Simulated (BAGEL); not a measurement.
# C4H4N+ (SMILES C=Cc1[cH+]n1) at HF/3-21G (density fitting with qzvpp-jkfit)

What is the vertical ionisation energy of C4H4N+ at HF/3-21G (density fitting with qzvpp-jkfit)? 

Program for the calculation: BAGEL 1.2.2.

3 further runs of the same task are left out: 2 that didn't finish, 1 set aside as unsound or not needed.

## (1) Starting point

C4H4N+ has 9 atoms, charge +1, and is taken as a singlet. As SMILES, `C=Cc1[cH+]n1`. Geometry: relaxed at GFN2-xTB. This is one conformer, not always the lowest.

Bond lengths: C1–C2 1.354 Å, C2–C3 1.388 Å, C3–C4 1.384 Å, C3–N5 1.369 Å, C4–N5 1.306 Å, C1–H6 1.082 Å, C1–H7 1.081 Å, C2–H8 1.084 Å, C4–H9 1.070 Å. Some angles: C1–C2–C3 120.1°, C2–C3–C4 156.9°, C2–C3–N5 146.5°, C4–C3–N5 56.6°, C3–C4–N5 61.1°, C3–N5–C4 62.3°, C1–C2–H8 122.0°, C3–C2–H8 117.9°, C2–C1–H6 121.8°, C2–C1–H7 120.9°.

## (2) A single-point energy at HF/3-21G (density fitting with qzvpp-jkfit)

The input, hf.json:

```json
{ "bagel": [

{
  "title": "molecule",
  "basis": "3-21g",
  "df_basis": "qzvpp-jkfit",
  "angstrom": "true",
  "geometry": [
    { "atom": "C", "xyz": [      -0.177540,       0.796710,       1.491030 ] },
    { "atom": "C", "xyz": [      -0.344350,      -0.270550,       0.674030 ] },
    { "atom": "C", "xyz": [       0.123350,      -0.227430,      -0.632340 ] },
    { "atom": "C", "xyz": [       0.365990,      -0.691710,      -1.913490 ] },
    { "atom": "N", "xyz": [       0.764760,       0.509350,      -1.591000 ] },
    { "atom": "H", "xyz": [       0.317740,       1.698730,       1.156060 ] },
    { "atom": "H", "xyz": [      -0.536960,       0.777250,       2.510150 ] },
    { "atom": "H", "xyz": [      -0.840860,      -1.175450,       1.004560 ] },
    { "atom": "H", "xyz": [       0.327880,      -1.416900,      -2.698990 ] }
  ]
},

{ "title": "hf", "charge": 1 },

{ "title": "print", "file": "orbitals.molden", "orbitals": "true" }

]}
```

Run with:

```
BAGEL_NUM_THREADS=1 BAGEL hf.json > hf.out
```

Standard output:

```text
* using 1 threads per process

  ===============================================================
  ===============================================================

  *** Geometry ***

  { "atom" : "C", "xyz" : [     -0.335502,      1.505564,      2.817638 ] },
  { "atom" : "C", "xyz" : [     -0.650727,     -0.511265,      1.273732 ] },
  { "atom" : "C", "xyz" : [      0.233098,     -0.429780,     -1.194949 ] },
  { "atom" : "C", "xyz" : [      0.691621,     -1.307142,     -3.615972 ] },
  { "atom" : "N", "xyz" : [      1.445187,      0.962532,     -3.006554 ] },
  { "atom" : "H", "xyz" : [      0.600442,      3.210134,      2.184637 ] },
  { "atom" : "H", "xyz" : [     -1.014707,      1.468790,      4.743496 ] },
  { "atom" : "H", "xyz" : [     -1.588995,     -2.221279,      1.898343 ] },
  { "atom" : "H", "xyz" : [      0.619603,     -2.677553,     -5.100352 ] },

  Number of auxiliary basis functions:      449

  Since a DF basis is specified, we compute 2- and 3-index integrals:
    o Being stored without compression. Storage requirement is 0.010 GB

  Number of basis functions:       53
  Number of electrons      :       35

    * METHOD: MOLECULE                             0.42

  *** RHF ***

  === Nuclear Repulsion ===
   141.2170631153

      * DIIS with orbital gradients will be used.

  === RHF iteration (3-21g) ===
      0       -206.57021277          0.01864924           0.06
      1       -206.64846597          0.01074089           0.06
      2       -206.66943107          0.00270871           0.06
      3       -206.67152232          0.00053702           0.06
      4       -206.67163888          0.00021346           0.06
      5       -206.67167184          0.00007610           0.06
      6       -206.67167613          0.00002212           0.06
      7       -206.67167642          0.00000776           0.06
      8       -206.67167645          0.00000306           0.06
      9       -206.67167645          0.00000137           0.06
     10       -206.67167645          0.00000056           0.06
     11       -206.67167645          0.00000022           0.06
     12       -206.67167645          0.00000007           0.06
     13       -206.67167645          0.00000003           0.06
     14       -206.67167645          0.00000001           0.06
     15       -206.67167645          0.00000000           0.06
    * SCF iteration converged.

    * Permanent dipole moment:
           (    0.324331,     0.722863,    -0.044136) a.u.

    * METHOD: HF                                   1.21

    * METHOD: PRINT                                0.01

  ===============================================================
```

Wall time 2.3 s (1 thread of Intel Xeon at 2.50GHz (Skylake/Cascade Lake), shared host).

## (3) Doublet [C4H4N]2+ at the same level

The input, input.json:

```json
{ "bagel": [

{
  "title": "molecule",
  "basis": "3-21g",
  "df_basis": "qzvpp-jkfit",
  "angstrom": true,
  "geometry": [
    { "atom": "C", "xyz": [   -0.177540,    0.796710,    1.491030 ] },
    { "atom": "C", "xyz": [   -0.344350,   -0.270550,    0.674030 ] },
    { "atom": "C", "xyz": [    0.123350,   -0.227430,   -0.632340 ] },
    { "atom": "C", "xyz": [    0.365990,   -0.691710,   -1.913490 ] },
    { "atom": "N", "xyz": [    0.764760,    0.509350,   -1.591000 ] },
    { "atom": "H", "xyz": [    0.317740,    1.698730,    1.156060 ] },
    { "atom": "H", "xyz": [   -0.536960,    0.777250,    2.510150 ] },
    { "atom": "H", "xyz": [   -0.840860,   -1.175450,    1.004560 ] },
    { "atom": "H", "xyz": [    0.327880,   -1.416900,   -2.698990 ] }
  ]
},
{
  "title": "uhf",
  "charge": 2,
  "nopen": 1
},
{
  "title": "print",
  "file": "orbitals.molden",
  "orbitals": true
}

]}
```

Run with:

```
BAGEL_NUM_THREADS=1 BAGEL input.json > input.out
```

Standard output:

```text
* using 1 threads per process

  ===============================================================
  ===============================================================

  *** Geometry ***

  { "atom" : "C", "xyz" : [     -0.335502,      1.505564,      2.817638 ] },
  { "atom" : "C", "xyz" : [     -0.650727,     -0.511265,      1.273732 ] },
  { "atom" : "C", "xyz" : [      0.233098,     -0.429780,     -1.194949 ] },
  { "atom" : "C", "xyz" : [      0.691621,     -1.307142,     -3.615972 ] },
  { "atom" : "N", "xyz" : [      1.445187,      0.962532,     -3.006554 ] },
  { "atom" : "H", "xyz" : [      0.600442,      3.210134,      2.184637 ] },
  { "atom" : "H", "xyz" : [     -1.014707,      1.468790,      4.743496 ] },
  { "atom" : "H", "xyz" : [     -1.588995,     -2.221279,      1.898343 ] },
  { "atom" : "H", "xyz" : [      0.619603,     -2.677553,     -5.100352 ] },

  Number of auxiliary basis functions:      449

  Since a DF basis is specified, we compute 2- and 3-index integrals:
    o Being stored without compression. Storage requirement is 0.010 GB

  Number of basis functions:       53
  Number of electrons      :       35

    * METHOD: MOLECULE                             0.38

  *** Open-shell HF ***

  === Nuclear Repulsion ===
   141.2170631153

      * DIIS with orbital gradients will be used.

  === UHF iteration (3-21g) ===
      0       -205.85173275          0.04497914           0.10
      1       -205.99285576          0.02916026           0.10
      2       -206.02131092          0.02209673           0.10
      3       -206.04761883          0.00462148           0.11
      4       -206.05208919          0.00296833           0.13
      5       -206.05565554          0.00179283           0.11
      6       -206.05843923          0.00085793           0.11
      7       -206.06005654          0.00045954           0.15
      8       -206.06142950          0.00028590           0.12
      9       -206.06270694          0.00031397           0.12
[... 50 lines of this table left out ...]
     60       -206.06884420          0.00000005           0.10
     61       -206.06884420          0.00000003           0.10
     62       -206.06884420          0.00000002           0.09
     63       -206.06884420          0.00000000           0.10
    * SCF iteration converged.

    * S^2 (UHF) is 1.3239

    * Permanent dipole moment:
           (    0.067062,     0.325224,     0.215171) a.u.

    * METHOD: UHF                                  7.20

    * METHOD: PRINT                                0.01

  ===============================================================
```

Run time: 8.1 s. Hardware: 1 thread of Intel Xeon at 2.50GHz (Skylake/Cascade Lake), shared host.

## (4) Summary of results

At HF/3-21G (density fitting with qzvpp-jkfit):

```
                                            quantity          value
                        singlet C4H4N+: total energy  -206.67168 Eh
                         singlet C4H4N+: HOMO energy      -16.73 eV
                         singlet C4H4N+: LUMO energy       -4.55 eV
                       singlet C4H4N+: HOMO–LUMO gap       12.19 eV
                     doublet [C4H4N]2+: total energy  -206.06884 Eh
                             doublet [C4H4N]2+: ⟨S²⟩          1.324
vertical ionisation energy (to the doublet dication)      16.404 eV
```

Removing an electron at fixed nuclei costs 16.40 eV (1583 kJ/mol). −ε(HOMO) before ionisation, 16.73 eV, is 0.33 eV above this ionisation energy. ⟨S²⟩ (doublet [C4H4N]2+) is 1.32 where a pure doublet has 0.75: the reference is spin-contaminated.
